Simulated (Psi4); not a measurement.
**AlSiH4Cl (SMILES [SiH3][AlH][Cl]): PBE/aug-cc-pVDZ**

Aim: the vertical ionisation energy of AlSiH4Cl at PBE/aug-cc-pVDZ, from 2 runs. 

The calculation is run with Psi4 1.11.

2 further runs of the same task are left out: 2 set aside as unsound or not needed.

## 1. The system as given

AlSiH4Cl: 7 atoms, total charge 0, spin state singlet. SMILES: `[SiH3][AlH][Cl]`. The shape is that of a PBE0-D4/def2-TZVP optimisation.

Bond lengths: Si1–Al2 2.446 Å, Al2–Cl3 2.104 Å, Si1–H4 1.490 Å, Si1–H5 1.490 Å, Si1–H6 1.489 Å, Al2–H7 1.581 Å. Angles: Si1–Al2–Cl3 116.2°, Si1–Al2–H7 127.5°, Cl3–Al2–H7 116.3°, Al2–Si1–H4 110.2°, Al2–Si1–H5 110.2°, Al2–Si1–H6 112.2°, H4–Si1–H5 107.8°, H4–Si1–H6 108.2°, H5–Si1–H6 108.1°.

## 2. Energy and gradient at PBE/aug-cc-pVDZ

File input.in:

```
memory 1600 MB

molecule system {
  0 1
  Si
  Al 1 r2
  Cl 2 r3 1 a3
  H 1 r4 2 a4 3 d4
  H 1 r5 4 a5 2 d5
  H 1 r6 4 a6 5 d6
  H 2 r7 3 a7 1 d7

  r2 = 2.44613
  r3 = 2.1043
  a3 = 116.23486
  r4 = 1.489843
  a4 = 110.21099
  d4 = 59.01049
  r5 = 1.489859
  a5 = 107.81334
  d5 = 120.29884
  r6 = 1.489352
  a6 = 108.15632
  d6 = 116.71558
  r7 = 1.580664
  a7 = 116.26652
  d7 = -179.98707
  symmetry c1
}

set basis aug-cc-pVDZ
set puream true
set e_convergence 1e-09
set d_convergence 1e-08
set scf_type pk
set dft_radial_points 99
set dft_spherical_points 590

result, w = gradient('pbe', return_wfn=True)
oeprop(w, 'DIPOLE', 'WIBERG_LOWDIN_INDICES', 'MULLIKEN_CHARGES', title='PBE')
```

Started as:

```bash
$ psi4 input.in input.out -n 1
```

input.out:

```text
[...]
  Running in c1 symmetry.
[...]
  Nuclear repulsion =  164.989928833248484
[...]
  Multiplicity = 1
[...]
  Nalpha       = 24
  Nbeta        = 24
[...]
    Number of basis functions: 117
[...]
   @RKS iter   1:  -993.96181468688053   -3.17387e-01   3.40519e-03 DIIS/ADIIS
[...]
   @RKS iter  11:  -994.09061051957178   -5.45697e-12   3.77388e-09 DIIS
[...]
    Orbital Energies [Eh]
    ---------------------
    Doubly Occupied:
       1A   -100.670065     2A    -65.427377     3A    -55.443460
       4A     -9.171275     5A     -6.991302     6A     -6.987726
       7A     -6.986107     8A     -5.060577     9A     -3.976326
      10A     -3.471668    11A     -3.471657    12A     -3.471450
      13A     -2.584340    14A     -2.578862    15A     -2.575100
      16A     -0.742248    17A     -0.494000    18A     -0.390397
      19A     -0.323387    20A     -0.318855    21A     -0.309182
      22A     -0.299027    23A     -0.297894    24A     -0.246665
[...]
  @RKS Final Energy:  -994.09061051957178
   => Energetics <=
    Nuclear Repulsion Energy =            164.9899288332484844
    One-Electron Energy =               -1704.8609340103230352
    Two-Electron Energy =                 614.5639293095362063
    DFT Exchange-Correlation Energy =     -68.7835346520335378
    Empirical Dispersion Energy =           0.0000000000000000
    VV10 Nonlocal Energy =                  0.0000000000000000
    Total Energy =                       -994.0906105195717828
[...]
  -Total Gradient:
     Atom            X                  Y                   Z
    ------   -----------------  -----------------  -----------------
       1        0.000022964138    -0.000229331239    -0.004973299481
       2        0.000004109046    -0.010525334762     0.007841342009
       3       -0.000001789360     0.013988733134    -0.007102083903
       4        0.005554595124     0.003460265786     0.002437466701
       5       -0.005618648435     0.003382998747     0.002438201213
       6        0.000041356664    -0.006508387638     0.002521029160
       7       -0.000002574765    -0.003572019284    -0.003158188334
[...]
 Multipole Moments:
 ------------------------------------------------------------------------------------
     Multipole            Electronic (a.u.)      Nuclear  (a.u.)        Total (a.u.)
 ------------------------------------------------------------------------------------
 L = 1.  Multiply by 2.5417464519 to convert [e a0] to [Debye]
 Dipole X            :         -0.0013981            0.0011730           -0.0002252
 Dipole Y            :         -3.7566130            4.1928921            0.4362791
 Dipole Z            :          7.2094605           -7.4723633           -0.2629028
 Magnitude           :                                                    0.5093696
[...]
  Mulliken Charges: (a.u.)
   Center  Symbol    Alpha    Beta     Spin     Total
       1    SI     7.57631  7.57631  0.00000 -1.15262
       2    AL     6.33157  6.33157  0.00000  0.33687
       3    CL     8.65107  8.65107  0.00000 -0.30215
       4     H     0.34576  0.34576  0.00000  0.30849
       5     H     0.34573  0.34573  0.00000  0.30853
       6     H     0.33755  0.33755  0.00000  0.32490
       7     H     0.41201  0.41201  0.00000  0.17599
   Total alpha = 24.00000, Total beta = 24.00000, Total charge = -0.00000
  Wiberg Bond Indices using Orthogonal Lowdin Orbitals:
[...]
```

It took 84 s on 1 thread of Intel Xeon Platinum 8488C (Sapphire Rapids), shared host; peak memory 0.78 GiB.

## 3. The doublet cation, same level

File calc.dat:

```
memory 1600 MB

molecule molecule1 {
  1 2
  Si    -1.62743214     1.10076547    -0.58808277
  Al     2.06887216    -1.15726828     1.02631026
  Cl     3.37013757    -4.20105015    -1.17711040
  H     -3.80345177    -0.66480565    -0.86039230
  H     -1.07260855     2.18206676    -3.12768571
  H     -2.41242437     3.20516448     1.10794643
  H      3.59255834    -0.59337400     3.53284299
  units au
  symmetry c1
}

set {
  basis                aug-cc-pVDZ
  reference            uks
  puream               true
  e_convergence        1e-09
  d_convergence        1e-08
  scf_type             pk
  dft_radial_points    99
  dft_spherical_points 590
  maxiter              200
}

result, w = gradient("pbe", return_wfn=True)
oeprop(w, "LOWDIN_CHARGES", "WIBERG_LOWDIN_INDICES", "DIPOLE", title="PBE")
```

Started as:

```bash
$ psi4 -i calc.dat -o calc.out -n 1
```

calc.out, cut to the lines that bear on the results:

```text
[...]
  Running in c1 symmetry.
[...]
  Nuclear repulsion =  164.989917914088210
[...]
  Multiplicity = 2
[...]
  Nalpha       = 24
  Nbeta        = 23
[...]
    Number of basis functions: 117
[...]
   @UKS iter   1:  -993.60842951484119    3.59982e-02   2.83496e-03 ADIIS/DIIS
[...]
   @UKS iter  14:  -993.74118197700295   -1.58025e-11   6.46449e-09 DIIS
[...]
   @S^2 Observed:                7.534276814E-01
[...]
  @UKS Final Energy:  -993.74118197700295
   => Energetics <=
    Nuclear Repulsion Energy =            164.9899179140882097
    One-Electron Energy =               -1694.2601015385125720
    Two-Electron Energy =                 604.0094471503329032
    DFT Exchange-Correlation Energy =     -68.4804455029115360
    Empirical Dispersion Energy =           0.0000000000000000
    VV10 Nonlocal Energy =                  0.0000000000000000
    Total Energy =                       -993.7411819770029524
[...]
  -Total Gradient:
     Atom            X                  Y                   Z
    ------   -----------------  -----------------  -----------------
       1        0.034570174106    -0.021308711268     0.014818628652
       2       -0.016134640068     0.014587070210    -0.001202806924
       3        0.002249577758     0.000507542445     0.003302467365
       4       -0.001355540137     0.012340263195    -0.003305861283
       5       -0.011641930609     0.001634532270     0.005236233835
       6       -0.006594948301    -0.002047972933    -0.010511718519
       7       -0.001089356616    -0.005716495899    -0.008337652669
[...]
 Multipole Moments:
 ------------------------------------------------------------------------------------
     Multipole            Electronic (a.u.)      Nuclear  (a.u.)        Total (a.u.)
 ------------------------------------------------------------------------------------
 L = 1.  Multiply by 2.5417464519 to convert [e a0] to [Debye]
 Dipole X            :          5.2421451           -5.8517538           -0.6096088
 Dipole Y            :         -5.0691421            6.2194419            1.1502999
 Dipole Z            :         -0.0089095            0.7014782            0.6925687
 Magnitude           :                                                    1.4746064
[...]
```

It took 1.8 min on 1 thread of Intel Xeon Platinum 8488C (Sapphire Rapids), shared host; peak memory 0.79 GiB.

## 4. Results

Level: PBE/aug-cc-pVDZ.

| quantity | value |
| --- | --- |
| singlet AlSiH4Cl: total energy | -994.09061 Eh |
| singlet AlSiH4Cl: dipole moment | 1.29 D |
| singlet AlSiH4Cl: HOMO energy | -6.71 eV |
| singlet AlSiH4Cl: LUMO energy | -2.81 eV |
| singlet AlSiH4Cl: HOMO–LUMO gap | 3.90 eV |
| singlet AlSiH4Cl: largest force on an atom | 0.807 eV/Å |
| doublet cation: total energy | -993.74118 Eh |
| doublet cation: HOMO energy (highest over α and β) | -13.10 eV |
| doublet cation: LUMO energy (lowest over α and β) | -12.30 eV |
| doublet cation: ⟨S²⟩ | 0.753 |
| doublet cation: largest force on an atom | 2.223 eV/Å |
| vertical ionisation energy (to the doublet cation) | 9.508 eV |

**Reading.** The vertical ionisation energy comes to 9.51 eV (219 kcal/mol). The largest force (singlet AlSiH4Cl) is 0.81 eV/Å: the shape isn't a stationary point for this species at this level. −ε(HOMO) before ionisation, 6.71 eV, is 2.80 eV below this ionisation energy.
